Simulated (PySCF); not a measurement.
**HNO (SMILES N=O) at SCS-MP2/def2-TZVPPD**

Aim: the vertical electron affinity of HNO at SCS-MP2/def2-TZVPPD, from 2 runs. The job is set up through a Python script.

The results are computed with PySCF 2.14.0.

5 further runs of the same task are left out: 5 set aside as unsound or not needed. Runs told in other sessions of the task aren't counted.

## Step 1: The system as given

HNO: 3 atoms, total charge 0, spin state singlet. SMILES: `N=O`. Geometry: relaxed at GFN2-xTB.

Bond lengths: N1–O2 1.201 Å, N1–H3 1.062 Å. Angles: O2–N1–H3 112.4°.

## Step 2: A single-point energy at SCS-MP2/def2-TZVPPD

job.py reads:

```python
from pyscf import gto, mp

molecule = gto.Mole()
molecule.atom = '''
N       -0.275940       0.297220      -0.114780
O        0.768580       0.418030       0.466150
H       -0.492640      -0.715240      -0.351380
'''
molecule.spin = 0
molecule.charge = 0
molecule.verbose = 4
molecule.basis = 'def2-tzvppd'
molecule.max_memory = 1860
molecule.build()

myscf = molecule.RHF()
myscf.conv_tol = 1e-10
myscf.kernel()
if not myscf.converged:
    myscf = myscf.newton().run(myscf.mo_coeff, myscf.mo_occ)

pt = mp.MP2(myscf, frozen=2).run()
energy = myscf.e_tot + 1.2 * pt.e_corr_os + pt.e_corr_ss / 3
print('Final energy', energy)
```

Command:

```bash
$ OMP_NUM_THREADS=1 python job.py
```

Output:

```text
PySCF version 2.14.0

[INPUT] num. atoms = 3
[INPUT] num. electrons = 16
[INPUT] charge = 0
[INPUT] spin (= nelec alpha-beta = 2S) = 0
[INPUT] symmetry False subgroup None
[INPUT] Mole.unit = angstrom
[INPUT] Symbol           X                Y                Z      unit          X                Y                Z       unit  Magmom
[INPUT]  1 N     -0.275940000000   0.297220000000  -0.114780000000 AA   -0.521451026812   0.561664398743  -0.216902764578 Bohr   0.0
[INPUT]  2 O      0.768580000000   0.418030000000   0.466150000000 AA    1.452405704818   0.789962211852   0.880895832966 Bohr   0.0
[INPUT]  3 H     -0.492640000000  -0.715240000000  -0.351380000000 AA   -0.930954678006  -1.351607713334  -0.664011965650 Bohr   0.0

nuclear repulsion = 30.4051266832744
number of shells = 34
number of NR pGTOs = 126
number of NR cGTOs = 94
basis = def2-tzvppd
ecp = {}

******** <class 'pyscf.scf.hf.RHF'> ********
method = RHF
initial guess = minao
damping factor = 0
level_shift factor = 0
DIIS = <class 'pyscf.scf.diis.CDIIS'>
diis_start_cycle = 1
diis_space = 8
diis_damp = 0
SCF conv_tol = 1e-10
SCF conv_tol_grad = None
SCF max_cycles = 50
direct_scf = True
direct_scf_tol = 1e-13
Set gradient conv threshold to 1e-05
Initial guess from minao.
init E= -129.907005951767
  HOMO = -0.206736348568292  LUMO = -0.0919317698814197  gap/eV = 3.12399
cycle= 1 E= -129.760056521589  delta_E= 0.147  |g|= 0.625  |ddm|= 1.45
  HOMO = -0.414215675317791  LUMO = 0.0159253623756754  gap/eV = 11.70473
cycle= 2 E= -129.793312157861  delta_E= -0.0333  |g|= 0.548  |ddm|= 0.565
  HOMO = -0.4303561139956  LUMO = 0.05418066645561  gap/eV = 13.18492
cycle= 3 E= -129.842354591778  delta_E= -0.049  |g|= 0.0559  |ddm|= 0.232
  HOMO = -0.417953267356232  LUMO = 0.0754430477667965  gap/eV = 13.42600
cycle= 4 E= -129.843260770156  delta_E= -0.000906  |g|= 0.023  |ddm|= 0.0442
  HOMO = -0.423962097865228  LUMO = 0.0740656799003367  gap/eV = 13.55203
cycle= 5 E= -129.843469544861  delta_E= -0.000209  |g|= 0.00755  |ddm|= 0.0258
  HOMO = -0.423928078822769  LUMO = 0.0749985491005083  gap/eV = 13.57649
cycle= 6 E= -129.843510768601  delta_E= -4.12e-05  |g|= 0.00358  |ddm|= 0.0106
  HOMO = -0.424418471703682  LUMO = 0.0748988358240478  gap/eV = 13.58712
cycle= 7 E= -129.843520063252  delta_E= -9.29e-06  |g|= 0.00108  |ddm|= 0.00638
  HOMO = -0.424390697896335  LUMO = 0.0749894136914694  gap/eV = 13.58882
cycle= 8 E= -129.843520837882  delta_E= -7.75e-07  |g|= 0.000212  |ddm|= 0.00212
  HOMO = -0.424378801539881  LUMO = 0.0749813132024063  gap/eV = 13.58828
cycle= 9 E= -129.843520877619  delta_E= -3.97e-08  |g|= 4.67e-05  |ddm|= 0.000474
  HOMO = -0.424379625442263  LUMO = 0.0749794107409878  gap/eV = 13.58825
cycle= 10 E= -129.843520879327  delta_E= -1.71e-09  |g|= 9.35e-06  |ddm|= 0.000115
  HOMO = -0.424380374029958  LUMO = 0.0749792081761646  gap/eV = 13.58827
cycle= 11 E= -129.843520879388  delta_E= -6.1e-11  |g|= 2.39e-06  |ddm|= 2.38e-05
  HOMO = -0.424380543053793  LUMO = 0.0749790307979117  gap/eV = 13.58827
Extra cycle  E= -129.843520879392  delta_E= -3.18e-12  |g|= 1.29e-06  |ddm|= 4e-06
converged SCF energy = -129.843520879392

******** <class 'pyscf.mp.mp2.RMP2'> ********
nocc = 6, nmo = 92
frozen orbitals 2
E(RMP2) = -130.27942927094  E_corr = -0.435908391548126
E(SCS-RMP2) = -130.272773135702  E_corr = -0.42925225631006
E_corr(same-spin) = -0.108274400247336
E_corr(oppo-spin) = -0.32763399130079
Final energy -130.27277313570167
```

Wall time 2.1 s (1 thread of Arm Neoverse V1, shared host); peak memory 0.21 GiB.

## Step 3: The doublet anion

mol.xyz reads:

```xyz
3

N     -0.275940     0.297220    -0.114780
O      0.768580     0.418030     0.466150
H     -0.492640    -0.715240    -0.351380
```

job.py reads:

```python
from pyscf import gto, mp

system = gto.Mole()
system.atom = 'mol.xyz'
system.spin = 1
system.basis = 'def2-tzvppd'
system.max_memory = 1860
system.verbose = 3
system.charge = -1
system.build()

mf = system.UHF()
mf.conv_tol = 1e-10
mf.kernel()
if not mf.converged:
    mf = mf.newton().run(mf.mo_coeff, mf.mo_occ)

pt = mp.MP2(mf, frozen=2).run()
energy = mf.e_tot + 1.2 * pt.e_corr_os + pt.e_corr_ss / 3
print('E = %.10f Eh' % energy)
```

Command:

```bash
$ OMP_NUM_THREADS=1 python job.py
```

Output:

```text
converged SCF energy = -129.827122045915  <S^2> = 0.77640884  2S+1 = 2.0262368
E(UMP2) = -130.267352596227  E_corr = -0.440230550312127
E(SCS-UMP2) = -130.2557057033  E_corr = -0.428583657384588
E = -130.2557057033 Eh
```

Run time: 4.2 s. Hardware: 1 thread of Arm Neoverse V1, shared host; peak memory 0.22 GiB.

## Step 4: Results

At SCS-MP2/def2-TZVPPD, 2 core orbitals frozen:

| quantity | value |
| --- | --- |
| singlet HNO: total energy | -130.27277 Eh |
| singlet HNO: dipole moment (Hartree–Fock density) | 2.00 D |
| singlet HNO: HOMO energy (Hartree–Fock orbitals) | -11.55 eV |
| singlet HNO: LUMO energy (Hartree–Fock orbitals) | 2.04 eV |
| singlet HNO: HOMO–LUMO gap (Hartree–Fock orbitals) | 13.59 eV |
| singlet HNO: correlation energy (2 core orbitals frozen) | -429.3 mEh |
| doublet anion: total energy | -130.25571 Eh |
| doublet anion: HOMO energy (Hartree–Fock orbitals) (highest over α and β) | -1.24 eV |
| doublet anion: LUMO energy (Hartree–Fock orbitals) (lowest over α and β) | 7.07 eV |
| doublet anion: correlation energy (2 core orbitals frozen) | -428.6 mEh |
| doublet anion: ⟨S²⟩ of the reference determinant | 0.776 |
| vertical electron affinity (to the doublet anion) | -0.464 eV |

The anion lies 0.46 eV (44.8 kJ/mol) above the neutral: the electron isn't bound at this level, and such a value depends on the basis.
